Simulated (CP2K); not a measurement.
# Si2H5O (SMILES O[SiH][SiH3]): PM6

What is the vertical doublet–quartet gap of Si2H5O at PM6? 

The results are computed with CP2K 2026.2.

6 further runs of the same task are left out: 1 that didn't finish, 5 set aside as unsound or not needed.

### 1 The structure to begin with

Si2H5O has 8 atoms, charge 0, and is taken as a doublet. As SMILES, `O[SiH][SiH3]`. The coordinates come from a PBE0-D4/def2-TZVP relaxation. This is one conformer, not always the lowest.

Bond lengths: O1–Si2 1.657 Å, Si2–Si3 2.344 Å, O1–H4 0.959 Å, Si2–H5 1.490 Å, Si3–H6 1.488 Å, Si3–H7 1.491 Å, Si3–H8 1.489 Å. Angles: O1–Si2–Si3 114.2°, O1–Si2–H5 104.7°, Si3–Si2–H5 113.1°, Si2–O1–H4 116.9°, Si2–Si3–H6 108.0°, Si2–Si3–H7 114.5°, Si2–Si3–H8 108.6°, H6–Si3–H7 108.9°, H6–Si3–H8 108.7°, H7–Si3–H8 108.0°.

### 2 The energy at PM6

Input file mol.inp:

```
&GLOBAL
 PROJECT_NAME mol
 RUN_TYPE ENERGY
 PRINT_LEVEL MEDIUM
&END GLOBAL

&FORCE_EVAL
 METHOD QS
 &DFT
  CHARGE 0
  MULTIPLICITY 2
  UKS T
  ! Quickstep
  &QS
   METHOD PM6
   EPS_DEFAULT 1.0E-10
   &SE
    &COULOMB
     CUTOFF [angstrom] 50
     RC_RANGE [angstrom] 0
    &END COULOMB
    &EXCHANGE
     CUTOFF [angstrom] 50
     RC_RANGE [angstrom] 0
    &END EXCHANGE
   &END SE
  &END QS
  &POISSON
   PERIODIC NONE
   POISSON_SOLVER ANALYTIC
  &END POISSON
  &SCF
   SCF_GUESS ATOMIC
   EPS_SCF 1.0E-06
   MAX_SCF 40
   &OT ON
    MINIMIZER DIIS
    PRECONDITIONER FULL_ALL
   &END OT
   &OUTER_SCF
    EPS_SCF 1.0E-06
    MAX_SCF 5
   &END OUTER_SCF
  &END SCF
  &PRINT
   &MOMENTS
    PERIODIC F
    REFERENCE COM
    MAX_MOMENT 1
   &END MOMENTS
   &MO_CUBES
    NLUMO 1
    NHOMO -1
    WRITE_CUBE F
   &END MO_CUBES
   &HIRSHFELD OFF
   &END HIRSHFELD
  &END PRINT
 &END DFT
 &SUBSYS
  &CELL
   ABC [angstrom] 19.2 19.5 19.8
   PERIODIC NONE
  &END CELL
  &COORD
   UNIT bohr
   O     -1.7555556     1.7733190    -3.2448487
   Si     0.1708312     2.1429494    -0.8031336
   Si     0.5937519    -1.4630260     1.7340127
   H     -3.4126564     1.1308121    -2.8918479
   H      2.6053654     2.9901136    -1.9358354
   H      2.2487741    -0.8065351     3.9098434
   H      1.6703289    -3.7046191     0.4095037
   H     -1.9467959    -2.1707284     2.7166703
  &END COORD
  &TOPOLOGY
   &CENTER_COORDINATES
   &END CENTER_COORDINATES
  &END TOPOLOGY
 &END SUBSYS
&END FORCE_EVAL
```

The run is started by

```
$ OMP_NUM_THREADS=1 cp2k.psmp mol.inp > mol.out
```

The log of the run:

```text
CP2K| version string:                                       CP2K version 2026.2
[...]
 GLOBAL| Method name                                                        CP2K
[...]
 GLOBAL| Run type                                                         ENERGY
[...]
                             - Atoms:                                          8
[...]
                             - Spherical basis functions:                     27
[...]
 Number of electrons:                                                         10
[...]
     1 OT DIIS     0.15E+00    0.1     0.15068167       -15.3257949651 -1.53E+01
[...]
     9 OT DIIS     0.15E+00    0.0     0.00000064       -18.5291881211 -1.04E-09
  *** SCF run converged in     9 steps ***
  Core-core repulsion energy [eV]:                            697.79571377661898
  Core Hamiltonian energy [eV]:                              -805.80504772936592
  Two-electron integral energy [eV]:                         -792.39103312224211
  Electronic energy [eV]:                                   -1202.00056429048709
  Total energy [eV]:                                         -504.20485051386800
  Atomic reference energy [eV]:                               503.49851715234638
  Heat of formation [kcal/mol]:                               -16.28843555916578
[...]
 SE_DIPOLE| Moment [Debye]          0.73699269       0.66915271      -0.96207029
 SE_DIPOLE| Derivative [a.u.]       0.00000000       0.00000000       0.00000000
 *** WARNING in qs_scf_post_se.F:140 :: Printing of MO cube files not ***
 *** implemented for Semi-Empirical method.                           ***
 ENERGY| Total FORCE_EVAL ( QS ) energy [hartree]            -18.529188121110025
[...]
```

Wall time 2.4 s (1 thread of Intel Xeon at 2.70GHz, shared host); peak memory 0.19 GiB.

### 3 The quartet

Input file run.inp:

```
&GLOBAL
   PROJECT_NAME run
   RUN_TYPE ENERGY
   PRINT_LEVEL MEDIUM
&END GLOBAL

&FORCE_EVAL
   METHOD QS
   &DFT
      CHARGE 0
      MULTIPLICITY 4
      SPIN_POLARIZED T
      &QS
         METHOD PM6
         EPS_DEFAULT 1.0E-10
         &SE
            &COULOMB
               CUTOFF [angstrom] 50
               RC_RANGE [angstrom] 0
            &END COULOMB
            &EXCHANGE
               CUTOFF [angstrom] 50
               RC_RANGE [angstrom] 0
            &END EXCHANGE
         &END SE
      &END QS
      &POISSON
         PERIODIC NONE
         POISSON_SOLVER ANALYTIC
      &END POISSON
      &SCF
         SCF_GUESS ATOMIC
         EPS_SCF 1.0E-06
         MAX_SCF 40
         &OT ON
            MINIMIZER DIIS
            PRECONDITIONER FULL_ALL
         &END OT
         &OUTER_SCF
            EPS_SCF 1.0E-06
            MAX_SCF 5
         &END OUTER_SCF
      &END SCF
      &PRINT
         &MOMENTS
            PERIODIC F
            REFERENCE COM
            MAX_MOMENT 1
         &END MOMENTS
         &MO_CUBES
            NLUMO 1
            NHOMO -1
            WRITE_CUBE F
         &END MO_CUBES
         &HIRSHFELD OFF
         &END HIRSHFELD
      &END PRINT
   &END DFT
   &SUBSYS
      &CELL
         ABC [angstrom] 19.2 19.5 19.8
         PERIODIC NONE
      &END CELL
      &COORD
         UNIT bohr
         O     -1.7555556     1.7733190    -3.2448487
         Si     0.1708312     2.1429494    -0.8031336
         Si     0.5937519    -1.4630260     1.7340127
         H     -3.4126564     1.1308121    -2.8918479
         H      2.6053654     2.9901136    -1.9358354
         H      2.2487741    -0.8065351     3.9098434
         H      1.6703289    -3.7046191     0.4095037
         H     -1.9467959    -2.1707284     2.7166703
      &END COORD
      &TOPOLOGY
         &CENTER_COORDINATES
         &END CENTER_COORDINATES
      &END TOPOLOGY
   &END SUBSYS
&END FORCE_EVAL
```

The run is started by

```
$ OMP_NUM_THREADS=1 cp2k.psmp -i run.inp -o run.out
```

The log of the run:

```text
CP2K| version string:                                       CP2K version 2026.2
[...]
 GLOBAL| Method name                                                        CP2K
[...]
 GLOBAL| Run type                                                         ENERGY
[...]
                             - Atoms:                                          8
[...]
                             - Spherical basis functions:                     27
[...]
 Number of electrons:                                                         11
[...]
     1 OT DIIS     0.15E+00    0.0     0.15729952       -15.3553753074 -1.54E+01
[...]
    11 OT DIIS     0.15E+00    0.0     0.00000085       -18.4146562330 -7.86E-10
  *** SCF run converged in    11 steps ***
  Core-core repulsion energy [eV]:                            697.79571377661898
  Core Hamiltonian energy [eV]:                              -804.53234672883116
  Two-electron integral energy [eV]:                         -788.70329277943790
  Electronic energy [eV]:                                   -1198.88399311855005
  Total energy [eV]:                                         -501.08827934193113
  Atomic reference energy [eV]:                               503.49851715234638
  Heat of formation [kcal/mol]:                                55.58140871703624
[...]
 SE_DIPOLE| Moment [Debye]          0.58141248       1.72243565      -1.12296360
 SE_DIPOLE| Derivative [a.u.]       0.00000000       0.00000000       0.00000000
 *** WARNING in qs_scf_post_se.F:140 :: Printing of MO cube files not ***
 *** implemented for Semi-Empirical method.                           ***
 ENERGY| Total FORCE_EVAL ( QS ) energy [hartree]            -18.414656232972114
[...]
```

Run time: 3.9 s. Hardware: 1 thread of Intel Xeon at 2.70GHz, shared host; peak memory 0.19 GiB.

### 4 What came out

Level: PM6.

```
                                        quantity           value
                           doublet: total energy    -18.52919 Eh
                          doublet: dipole moment          1.38 D
                      doublet: heat of formation  -16.3 kcal/mol
                           quartet: total energy    -18.41466 Eh
                          quartet: dipole moment          2.14 D
                      quartet: heat of formation   55.6 kcal/mol
vertical energy of the quartet above the doublet        3.117 eV
```

At this shape the quartet lies 3.12 eV (72 kcal/mol) above the doublet.
